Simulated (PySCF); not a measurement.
The group X on formyl-X is varied. Isolated molecules, 0 K electronic values unless said otherwise. One relaxed conformer stands for each flexible species; it need not be the lowest. Strings in code marks are SMILES.

Computed with PySCF with B3LYP-D3(BJ)/def2-TZVP. B3LYP has the VWN-RPA correlation part, as in Gaussian. Delta-SCF ions had no search for a lower state. Excitations are Tamm–Dancoff values on a coarser integration grid. The basis has no diffuse functions, so Rydberg states are missing or too high.

```json
[
 {"species": "X = methyl (`CC=O`)", "T1 excitation (TDA) (eV)": "3.73", "vertical ionisation energy (Delta-SCF) (eV)": "10.16", "HOMO–LUMO gap (eV)": "6.31", "HOMO (eV)": "-7.28"},
 {"species": "X = isopropyl (`CC(C)C=O` (C–C–C–O torsion 119°))", "T1 excitation (TDA) (eV)": "3.66", "vertical ionisation energy (Delta-SCF) (eV)": "9.67", "HOMO–LUMO gap (eV)": "6.15", "HOMO (eV)": "-7.08"},
 {"species": "X = methoxy (`COC=O` (C–O–C–O torsion 0°))", "T1 excitation (TDA) (eV)": "5.30", "vertical ionisation energy (Delta-SCF) (eV)": "11.00", "HOMO–LUMO gap (eV)": "7.82", "HOMO (eV)": "-8.09"},
 {"species": "X = amino (`C(N)=O`)", "T1 excitation (TDA) (eV)": "5.17", "vertical ionisation energy (Delta-SCF) (eV)": "10.30", "HOMO–LUMO gap (eV)": "7.62", "HOMO (eV)": "-7.36"},
 {"species": "X = dimethylamino (`CN(C)C=O` (C–N–C–O torsion 0°))", "T1 excitation (TDA) (eV)": "4.98", "vertical ionisation energy (Delta-SCF) (eV)": "9.25", "HOMO–LUMO gap (eV)": "7.28", "HOMO (eV)": "-6.92"},
 {"species": "X = mercapto", "T1 excitation (TDA) (eV)": "4.08", "vertical ionisation energy (Delta-SCF) (eV)": "10.44", "HOMO–LUMO gap (eV)": "6.45", "HOMO (eV)": "-7.77"},
 {"species": "X = borono", "T1 excitation (TDA) (eV)": "2.50", "vertical ionisation energy (Delta-SCF) (eV)": "10.07", "HOMO–LUMO gap (eV)": "4.97", "HOMO (eV)": "-7.24"},
 {"species": "X = methylsulfinyl (`C[S@](=O)C=O` (O–S–C–O torsion 170°))", "T1 excitation (TDA) (eV)": "2.82", "vertical ionisation energy (Delta-SCF) (eV)": "9.27", "HOMO–LUMO gap (eV)": "4.57", "HOMO (eV)": "-6.88"},
 {"species": "X = germyl (`O=[CH][GeH3]`)", "T1 excitation (TDA) (eV)": "2.71", "vertical ionisation energy (Delta-SCF) (eV)": "9.45", "HOMO–LUMO gap (eV)": "5.12", "HOMO (eV)": "-6.89"},
 {"species": "X = cyclopropyl (`O=CC1CC1` (O–C–C–C torsion 147°))", "T1 excitation (TDA) (eV)": "3.84", "vertical ionisation energy (Delta-SCF) (eV)": "9.68", "HOMO–LUMO gap (eV)": "6.28", "HOMO (eV)": "-7.13"},
 {"species": "X = methylamino", "T1 excitation (TDA) (eV)": "5.25", "vertical ionisation energy (Delta-SCF) (eV)": "9.98", "HOMO–LUMO gap (eV)": "7.63", "HOMO (eV)": "-7.23"},
 {"species": "X = thioformyl (`C(C=O)=S` (O–C–C–S torsion 180°))", "T1 excitation (TDA) (eV)": "1.21", "vertical ionisation energy (Delta-SCF) (eV)": "9.62", "HOMO–LUMO gap (eV)": "3.10", "HOMO (eV)": "-7.10"}
]
```
